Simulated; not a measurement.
**Ge (P6₃/mmc, No. 194, 8 atoms in the cell; start mp-1091415; another form than the element's usual one): lattice parameter a by level of theory**

No measured value is used here.

```csv
level (code),value (Å)
LDA,3.966
PBE,4.065
PBE-D4,4.018
r²SCAN-D4,3.990
```

LDA, PBE, PBE-D4, r²SCAN-D4: the relaxation could not lower the start's symmetry, so the cell can be a saddle point above a distorted one. Cutoffs and k meshes differ between the levels. The program's density-functional and Hartree–Fock values are scalar-relativistic unless marked +SOC, with PAW data made under PBE.

A start named mp-… is a Materials Project structure, which need not be a measured phase.

The program is a first-principles code.
